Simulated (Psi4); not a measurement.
# [CF3]− (SMILES F[C-](F)F) at MP2/aug-cc-pV(D+d)Z (ZORA, fitted SCF), part 2 of 2

Psi4 1.11.

### 3 Doublet neutral CF3

Contents of cf3.py:

```python
import psi4

psi4.set_memory(1600000000)
psi4.set_num_threads(1)
psi4.set_output_file('psi4.out', False)

geom = psi4.geometry("""
0 2
F     -2.30943430     0.07332137     0.62720010
C     -0.12604473    -0.18991748    -0.90990313
F      1.26649445    -1.95473270     0.55501256
F      1.16917355     2.07132881    -0.27249851
units au
""")

psi4.set_options({
    'reference': 'uhf',
    'scf_type': 'df',
    'mp2_type': 'conv',
    'relativistic': 'zora',
})

e_tot = psi4.energy('mp2/aug-cc-pV(D+d)Z')
print(f'mp2/aug-cc-pV(D+d)Z energy: {e_tot:.10f} Eh')
for k, v in sorted(psi4.core.scalar_variables().items()):
    print(f'{k:45s} {v:18.10f}')
```

The run is started by

```bash
$ python cf3.py
```

psi4.out:

```text
Psi4 1.11 release

Relativistic analytic gradients are not implemented yet, re-routing to finite differences.

   => Loading Basis Set <=

    Name: AUG-CC-PV(D+D)Z
    Role: ORBITAL
    Keyword: BASIS

         ---------------------------------------------------------
                                   SCF
                              UHF Reference
                        1 Threads,   1525 MiB Core
         ---------------------------------------------------------

  ==> Geometry <==

    Molecular point group: c1
    Full point group: C1

    Geometry (in Bohr), charge = 0, multiplicity = 2:

       Center              X                  Y                   Z               Mass
    ------------   -----------------  -----------------  -----------------  -----------------
         F           -2.322271451621     0.054057437003     0.534957773732    18.998403162730
         C           -0.138881881621    -0.209181412997    -1.002145456268    12.000000000000
         F            1.253657298379    -1.973996632997     0.462770233732    18.998403162730
         F            1.156336398379     2.052064877003    -0.364740836268    18.998403162730

  Running in c1 symmetry.

  Rotational constants: A =      0.34193  B =      0.34186  C =      0.18745 [cm^-1]
  Rotational constants: A =  10250.81929  B =  10248.70363  C =   5619.73764 [MHz]
  Nuclear repulsion =  119.483227601080898

  Charge       = 0
  Multiplicity = 2
  Electrons    = 33
  Nalpha       = 17
  Nbeta        = 16

  ==> Algorithm <==

  SCF Algorithm Type is DF.
  DIIS enabled.
  MOM disabled.
  Fractional occupation disabled.
  Guess Type is SAD.
  Energy threshold   = 1.00e-08
  Density threshold  = 1.00e-08
  Integral threshold = 1.00e-12

  ==> Primary Basis <==

  Basis Set: AUG-CC-PV(D+D)Z
    Blend: AUG-CC-PV(D+D)Z
    Number of shells: 36
    Number of basis functions: 92
    Number of Cartesian functions: 100
    Spherical Harmonics?: true
    Max angular momentum: 2

   => Loading Basis Set <=

    Name: (AUG-CC-PV(D+D)Z AUX)
    Role: JKFIT
    Keyword: DF_BASIS_SCF

  ==> Integral Setup <==

  DFHelper Memory: AOs need 0.024 GiB; user supplied 1.118 GiB.
  SCF_SUBTYPE=INCORE selected. In-core MEM_DF algorithm will be used.
  Using in-core AOs.

  ==> MemDFJK: Density-Fitted J/K Matrices <==

    J tasked:                   Yes
    K tasked:                   Yes
    wK tasked:                   No
    Memory [MiB]:              1144
    Algorithm:                 Core
    Schwarz Cutoff:           1E-12
    Mask sparsity (%):       0.0000
    Fitting Condition:        1E-10

   => Auxiliary Basis Set <=

  Basis Set: (AUG-CC-PV(D+D)Z AUX)
    Blend: AUG-CC-PVDZ-JKFIT
    Number of shells: 112
    Number of basis functions: 344
    Number of Cartesian functions: 404
    Spherical Harmonics?: true
    Max angular momentum: 3

 OEINTS: Using relativistic (ZORA) kinetic integrals.

        ____  ____  ___  ___
       /_  / / __ \/ _ \/ _ |
        / /_/ /_/ / , _/ __ |
       /___/\____/_/|_/_/ |_|
      ========================

  ==> ZORA Details <==
    Total number of grid points: 991411
    Total number of batches: 6670
    Using 1 thread(s)

  Minimum eigenvalue in the overlap matrix is 2.9936183296E-03.
  Reciprocal condition number of the overlap matrix is 4.8830310860E-04.
    Using symmetric orthogonalization.

  ==> Pre-Iterations <==

  SCF Guess: Superposition of Atomic Densities via on-the-fly atomic UHF (no occupation information).

   -------------------------
    Irrep   Nso     Nmo
   -------------------------
     A         92      92
   -------------------------
    Total      92      92
   -------------------------

  ==> Iterations <==

                           Total Energy        Delta E     RMS |[F,P]|

   @DF-UHF iter SAD:  -335.47322224701151   -3.35473e+02   0.00000e+00
   @DF-UHF iter   1:  -336.38991858542744   -9.16696e-01   6.09840e-03 DIIS/ADIIS
   @DF-UHF iter   2:  -336.47498311958503   -8.50645e-02   4.44533e-03 DIIS/ADIIS
   @DF-UHF iter   3:  -336.53080047358515   -5.58174e-02   5.25756e-04 DIIS/ADIIS
   @DF-UHF iter   4:  -336.53292841016503   -2.12794e-03   1.57117e-04 DIIS/ADIIS
   @DF-UHF iter   5:  -336.53316756847505   -2.39158e-04   4.04262e-05 DIIS
   @DF-UHF iter   6:  -336.53318994065438   -2.23722e-05   1.09050e-05 DIIS
   @DF-UHF iter   7:  -336.53319176864096   -1.82799e-06   4.72414e-06 DIIS
   @DF-UHF iter   8:  -336.53319215572992   -3.87089e-07   2.25838e-06 DIIS
   @DF-UHF iter   9:  -336.53319226689143   -1.11162e-07   9.68400e-07 DIIS
   @DF-UHF iter  10:  -336.53319228181368   -1.49223e-08   4.98181e-07 DIIS
   @DF-UHF iter  11:  -336.53319228543609   -3.62240e-09   1.87443e-07 DIIS
   @DF-UHF iter  12:  -336.53319228600458   -5.68491e-10   7.19844e-08 DIIS
   @DF-UHF iter  13:  -336.53319228608757   -8.29914e-11   1.93145e-08 DIIS
   @DF-UHF iter  14:  -336.53319228609132   -3.75167e-12   6.53474e-09 DIIS
  Energy and wave function converged.

  ==> Post-Iterations <==

   @Spin Contamination Metric:   6.160999013E-03
   @S^2 Expected:                7.500000000E-01
   @S^2 Observed:                7.561609990E-01
   @S   Expected:                5.000000000E-01
   @S   Observed:                5.000000000E-01

    Orbital Energies [Eh]
    ---------------------

    Alpha Occupied:

       1A    -26.430664     2A    -26.430611     3A    -26.430586
       4A    -11.602810     5A     -1.726435     6A     -1.639357
       7A     -1.639292     8A     -0.998216     9A     -0.818580
      10A     -0.811011    11A     -0.811004    12A     -0.722448
      13A     -0.722427    14A     -0.664069    15A     -0.664039
      16A     -0.659861    17A     -0.580405

    Alpha Virtual:

      18A      0.074218    19A      0.084115    20A      0.084116
      21A      0.098049    22A      0.223439    23A      0.223497
      24A      0.232164    25A      0.232175    26A      0.271629
      27A      0.271634    28A      0.273178    29A      0.299077
      30A      0.350156    31A      0.351314    32A      0.351315
      33A      0.399924    34A      0.458506    35A      0.474649
      36A      0.474659    37A      0.531552    38A      0.609092
      39A      0.609120    40A      0.640836    41A      0.640850
      42A      0.769056    43A      0.961006    44A      0.961046
      45A      1.197606    46A      1.247064    47A      1.247087
      48A      1.254383    49A      1.361708    50A      1.394689
      51A      1.394725    52A      1.426530    53A      1.488644
      54A      1.488686    55A      1.579481    56A      1.579504
      57A      1.587709    58A      1.671782    59A      1.671793
      60A      1.719256    61A      1.734542    62A      1.734563
      63A      1.810417    64A      1.929278    65A      1.929381
      66A      1.993781    67A      1.993862    68A      2.088673
      69A      2.115477    70A      2.162351    71A      2.162356
      72A      2.511227    73A      2.511329    74A      2.547137
      75A      3.324470    76A      3.355844    77A      3.355956
      78A      4.782422    79A      4.850284    80A      4.850290
      81A      4.884186    82A      4.908252    83A      4.908260
      84A      4.914530    85A      4.959729    86A      4.959741
      87A      4.989435    88A      5.039915    89A      5.039918
      90A      5.180348    91A      5.221168    92A      5.221170

    Beta Occupied:

       1A    -26.425510     2A    -26.425456     3A    -26.425423
       4A    -11.572390     5A     -1.709330     6A     -1.623540
       7A     -1.623469     8A     -0.945261     9A     -0.793777
      10A     -0.793767    11A     -0.748205    12A     -0.689018
      13A     -0.688969    14A     -0.661070    15A     -0.661045
      16A     -0.655640

    Beta Virtual:

      17A     -0.023131    18A      0.087149    19A      0.087150
      20A      0.092052    21A      0.110882    22A      0.232826
      23A      0.232836    24A      0.264395    25A      0.264414
      26A      0.276867    27A      0.285637    28A      0.285668
      29A      0.304256    30A      0.350252    31A      0.353009
      32A      0.353011    33A      0.412073    34A      0.470575
      35A      0.482419    36A      0.482433    37A      0.567168
      38A      0.620926    39A      0.620962    40A      0.649268
      41A      0.649283    42A      0.824350    43A      0.965032
      44A      0.965072    45A      1.213635    46A      1.253557
      47A      1.253582    48A      1.261245    49A      1.399835
      50A      1.399870    51A      1.407027    52A      1.427597
      53A      1.490029    54A      1.490072    55A      1.583056
      56A      1.583079    57A      1.588558    58A      1.687560
      59A      1.687569    60A      1.738946    61A      1.738966
      62A      1.747069    63A      1.820714    64A      1.954310
      65A      1.954382    66A      2.020173    67A      2.020284
      68A      2.089344    69A      2.135724    70A      2.179814
      71A      2.179820    72A      2.517824    73A      2.517923
      74A      2.559863    75A      3.333138    76A      3.362644
      77A      3.362754    78A      4.789630    79A      4.856990
      80A      4.856997    81A      4.894701    82A      4.915738
      83A      4.915746    84A      4.922119    85A      4.965944
      86A      4.965962    87A      5.000509    88A      5.051014
      89A      5.051021    90A      5.181701    91A      5.226684
      92A      5.226687

    Final Occupation by Irrep:
              A
    DOCC [    16 ]
    SOCC [     1 ]
    NA   [    17 ]
    NB   [    16 ]

  @DF-UHF Final Energy:  -336.53319228609132

   => Energetics <=

    Nuclear Repulsion Energy =            119.4832276010808982
    One-Electron Energy =                -706.2391569043273876
    Two-Electron Energy =                 250.2227370171551684
    Total Energy =                       -336.5331922860913210

  UHF NO Occupations:
  HONO-2 :   15  A 1.9994377
  HONO-1 :   16  A 1.9982534
  HONO-0 :   17  A 1.0000000
  LUNO+0 :   18  A 0.0017466
  LUNO+1 :   19  A 0.0005623
  LUNO+2 :   20  A 0.0005620
  LUNO+3 :   21  A 0.0000639

Computation Completed

Properties will be evaluated at   0.000000,   0.000000,   0.000000 [a0]

Properties computed using the SCF density matrix

 Multipole Moments:

 ------------------------------------------------------------------------------------
     Multipole            Electronic (a.u.)      Nuclear  (a.u.)        Total (a.u.)
 ------------------------------------------------------------------------------------

 L = 1.  Multiply by 2.5417464519 to convert [e a0] to [Debye]
 Dipole X            :         -0.0522898           -0.0437911           -0.0960809
 Dipole Y            :         -0.0786034           -0.0659573           -0.1445608
 Dipole Z            :         -0.3781907           -0.3159882           -0.6941789
 Magnitude           :                                                    0.7155514

 ------------------------------------------------------------------------------------

	total time  =         11 seconds =       0.18 minutes
 MINTS: Wrapper to libmints.

   Calculation information:
      Number of threads:                 1
      Number of atoms:                   4
      Number of AO shells:              36
      Number of SO shells:              36
      Number of primitives:            100
      Number of atomic orbitals:       100
      Number of basis functions:        92

      Number of irreps:                  1
      Integral cutoff                 1.00e-12
      Number of functions per irrep: [  92 ]

 OEINTS: Overlap, kinetic, potential, dipole, and quadrupole integrals
         stored in file 35.

      Computing two-electron integrals...done
      Computed 9008445 non-zero two-electron integrals.
        Stored in file 33.

  Module OCC Options:
  ----------------------------------------------------------------------------
  ACTIVE                        => (empty)
  BASIS_RELATIVISTIC            => (empty)
  BENCH                         => (empty)
  CACHELEVEL                    => (empty)
  CCL_ENERGY                    => (empty)
  CC_MAXITER                    => (empty)
  CC_TYPE                       => (empty)
  CEPA_OS_SCALE                 => (empty)
  CEPA_SOS_SCALE                => (empty)
  CEPA_SS_SCALE                 => (empty)
  CEPA_TYPE                     => (empty)
  CI_TYPE                       => (empty)
  CUBEPROP_BASIS_FUNCTIONS      => (empty)
  CUBEPROP_FILEPATH             => (empty)
  CUBEPROP_ISOCONTOUR_THRESHOLD => (empty)
  CUBEPROP_ORBITALS             => (empty)
  CUBEPROP_TASKS                => (empty)
  CUBIC_BASIS_TOLERANCE         => (empty)
  CUBIC_BLOCK_MAX_POINTS        => (empty)
  CUBIC_GRID_OVERAGE            => (empty)
  CUBIC_GRID_SPACING            => (empty)
  CUTOFF                        => (empty)
  DDX                           => (empty)
  DEBUG                         => (empty)
  DERTYPE                       => (empty)
  DF_BASIS_CC                   => (empty)
  DIE_IF_NOT_CONVERGED          => (empty)
  DIIS_MAX_VECS                 => (empty)
  DIIS_MIN_VECS                 => (empty)
  DKH_ORDER                     => (empty)
  DOCC                          => (empty)
  DO_DIIS                       => (empty)
  DO_LEVEL_SHIFT                => (empty)
  DO_SCS                        => (empty)
  DO_SOS                        => (empty)
  E3_SCALE                      => (empty)
  EA_POLES                      => (empty)
  EKT_EA                        => (empty)
  EKT_IP                        => (empty)
  EP_EA_POLES                   => (empty)
  EP_IP_POLES                   => (empty)
  EP_MAXITER                    => (empty)
  EXTERNAL_POTENTIAL_SYMMETRY   => (empty)
  E_CONVERGENCE                 => 1e-06           !
  FREEZE_CORE                   => (empty)
  FREEZE_CORE_POLICY            => (empty)
  FROZEN_DOCC                   => (empty)
  FROZEN_UOCC                   => (empty)
  INTEGRAL_PACKAGE              => (empty)
  IP_POLES                      => (empty)
  LEVEL_SHIFT                   => (empty)
  LITERAL_CFOUR                 => (empty)
  LS_THC_BASIS_TOLERANCE        => (empty)
  LS_THC_DF                     => (empty)
  LS_THC_PRUNING_SCHEME         => (empty)
  LS_THC_RADIAL_POINTS          => (empty)
  LS_THC_SPHERICAL_POINTS       => (empty)
  LS_THC_S_EPSILON              => (empty)
  LS_THC_WEIGHTS_TOLERANCE      => (empty)
  MAT_NUM_COLUMN_PRINT          => (empty)
  MAX_MOGRAD_CONVERGENCE        => (empty)
  MAX_RADIAL_MOMENT             => (empty)
  MBIS_D_CONVERGENCE            => (empty)
  MBIS_MAXITER                  => (empty)
  MBIS_PRUNING_SCHEME           => (empty)
  MBIS_RADIAL_POINTS            => (empty)
  MBIS_SPHERICAL_POINTS         => (empty)
  MOGRAD_DAMPING                => (empty)
  MOLDEN_WITH_VIRTUAL           => (empty)
  MO_MAXITER                    => (empty)
  MO_READ                       => (empty)
  MO_STEP_MAX                   => (empty)
  MO_WRITE                      => (empty)
  MP2_OS_SCALE                  => (empty)
  MP2_SOS_SCALE                 => (empty)
  MP2_SOS_SCALE2                => (empty)
  MP2_SS_SCALE                  => (empty)
  MP2_TYPE                      => CONV            !
  MP_TYPE                       => (empty)
  NAT_ORBS                      => (empty)
  NUM_FROZEN_DOCC               => (empty)
  NUM_FROZEN_UOCC               => (empty)
  NUM_GPUS                      => (empty)
  OCC_ORBS_PRINT                => (empty)
  OEPROP                        => (empty)
  OPT_METHOD                    => (empty)
  ORBITAL_OPTIMIZER_PACKAGE     => (empty)
  ORB_OPT                       => FALSE           !
  ORB_RESP_SOLVER               => (empty)
  ORTH_TYPE                     => (empty)
  OS_SCALE                      => (empty)
  PARENT_SYMMETRY               => (empty)
  PCG_BETA_TYPE                 => (empty)
  PCG_CONVERGENCE               => (empty)
  PCG_MAXITER                   => (empty)
  PCM                           => (empty)
  PE                            => (empty)
  PRINT                         => (empty)
  PRINT_NOONS                   => (empty)
  PROPERTIES                    => (empty)
  PROPERTIES_ORIGIN             => (empty)
  PUREAM                        => (empty)
  QC_MODULE                     => (empty)
  RAS1                          => (empty)
  RAS2                          => (empty)
  RAS3                          => (empty)
  RAS4                          => (empty)
  RELATIVISTIC                  => ZORA            !
  RELAXED                       => (empty)
  REMP_A                        => (empty)
  RESTRICTED_DOCC               => (empty)
  RESTRICTED_UOCC               => (empty)
  RMS_MOGRAD_CONVERGENCE        => (empty)
  R_CONVERGENCE                 => (empty)
  SCF_TYPE                      => DF              !
  SCREENING                     => (empty)
  SCS_TYPE                      => (empty)
  SOCC                          => (empty)
  SOS_TYPE                      => (empty)
  SPIN_SCALE_TYPE               => NONE            !
  SS_SCALE                      => (empty)
  SYMMETRIZE                    => (empty)
  TPDM_ABCD_TYPE                => (empty)
  WFN                           => (empty)
  WFN_TYPE                      => OMP2            !
  WRITER_FILE_LABEL             => (empty)
  ZORA_BASIS_TOLERANCE          => (empty)
  ZORA_NR_DEBUG                 => (empty)
  ZORA_PRUNING_SCHEME           => (empty)
  ZORA_RADIAL_POINTS            => (empty)
  ZORA_SPHERICAL_POINTS         => (empty)

 ==============================================================================
 ==============================================================================
 ==============================================================================

                             MP2

 ==============================================================================
 ==============================================================================
 ==============================================================================

	MO spaces per irreps...

	IRREP   FC   AOCC  BOCC  AVIR    BVIR  FV
	==========================================
	   A     0    17    16    75     76     0
	==========================================

	Computing MP2 energy using SCF MOs (Canonical MP2)...
	==============================================================================
	Nuclear Repulsion Energy (a.u.)    :   119.48322760108090
	SCF Energy (a.u.)                  :  -336.53319228609132
	REF Energy (a.u.)                  :  -336.53319228609132
	Alpha-Alpha Contribution (a.u.)    :    -0.10509112360154
	Alpha-Beta Contribution (a.u.)     :    -0.53687361421179
	Beta-Beta Contribution (a.u.)      :    -0.10259575130023
	Scaled_SS Correlation Energy (a.u.):    -0.06922895830059
	Scaled_OS Correlation Energy (a.u.):    -0.64424833705414
	SCS-MP2 Total Energy (a.u.)        :  -337.24666958144604
	SOS-MP2 Total Energy (a.u.)        :  -337.17744062314546
	SCSN-MP2 Total Energy (a.u.)       :  -336.89872118591842
	SCS-MP2-VDW Total Energy (a.u.)    :  -337.32423394973324
	SOS-PI-MP2 Total Energy (a.u.)     :  -337.28481534598779
	MP2 Correlation Energy (a.u.)      :    -0.74456048911355
	MP2 Total Energy (a.u.)            :  -337.27775277520487
	==============================================================================

	total time  =          2 seconds =       0.03 minutes
```

On the terminal:

```text
mp2/aug-cc-pV(D+d)Z energy: -337.2777527752 Eh
CURRENT CORRELATION ENERGY                         -0.7445604891
CURRENT ENERGY                                   -337.2777527752
CURRENT REFERENCE ENERGY                         -336.5331922861
DD SOLVATION ENERGY                                 0.0000000000
HF KINETIC ENERGY                                 334.9357096700
HF POTENTIAL ENERGY                              -671.4689019561
HF TOTAL ENERGY                                  -336.5331922861
HF VIRIAL RATIO                                     2.0047695201
MP2 CORRELATION ENERGY                             -0.7445604891
MP2 DOUBLES ENERGY                                 -0.7445604891
MP2 OPPOSITE-SPIN CORRELATION ENERGY               -0.5368736142
MP2 SAME-SPIN CORRELATION ENERGY                   -0.2076868749
MP2 SINGLES ENERGY                                  0.0000000000
MP2 TOTAL ENERGY                                 -337.2777527752
NUCLEAR REPULSION ENERGY                          119.4832276011
ONE-ELECTRON ENERGY                              -706.2391569043
PCM POLARIZATION ENERGY                             0.0000000000
PE ENERGY                                           0.0000000000
SCF ITERATION ENERGY                             -336.5331922861
SCF ITERATIONS                                     14.0000000000
SCF TOTAL ENERGY                                 -336.5331922861
SCS(N)-MP2 CORRELATION ENERGY                      -0.3655288998
SCS(N)-MP2 TOTAL ENERGY                          -336.8987211859
SCS-MP2 CORRELATION ENERGY                         -0.7134772954
SCS-MP2 TOTAL ENERGY                             -337.2466695814
SCS-MP2-VDW CORRELATION ENERGY                     -0.7910416636
SCS-MP2-VDW TOTAL ENERGY                         -337.3242339497
SOS-MP2 CORRELATION ENERGY                         -0.6442483371
SOS-MP2 TOTAL ENERGY                             -337.1774406231
SOS-PI-MP2 CORRELATION ENERGY                      -0.7516230599
SOS-PI-MP2 TOTAL ENERGY                          -337.2848153460
TWO-ELECTRON ENERGY                               250.2227370172
```

It took 16 s on 1 thread of Intel Xeon Platinum 8488C (Sapphire Rapids), shared host; peak memory 0.64 GiB.

### 4 Results

The summary covers parts 1 to 2.

Level: MP2/aug-cc-pV(D+d)Z (ZORA, fitted SCF).

| quantity | value |
| --- | --- |
| singlet [CF3]−: total energy | -337.37770 Eh |
| singlet [CF3]−: HOMO energy (Hartree–Fock orbitals) | -3.83 eV |
| singlet [CF3]−: LUMO energy (Hartree–Fock orbitals) | 6.58 eV |
| singlet [CF3]−: HOMO–LUMO gap (to an unbound level, set by the basis) | 10.41 eV |
| singlet [CF3]−: correlation energy | -771.5 mEh |
| doublet neutral CF3: total energy | -337.27775 Eh |
| doublet neutral CF3: HOMO energy (Hartree–Fock orbitals) (highest over α and β) | -15.79 eV |
| doublet neutral CF3: LUMO energy (Hartree–Fock orbitals) (lowest over α and β) | -0.63 eV |
| doublet neutral CF3: correlation energy | -744.6 mEh |
| doublet neutral CF3: ⟨S²⟩ of the reference determinant | 0.756 |
| vertical detachment energy (to the doublet neutral) | 2.720 eV |

What this shows: Removing an electron at fixed nuclei costs 2.72 eV (262 kJ/mol).
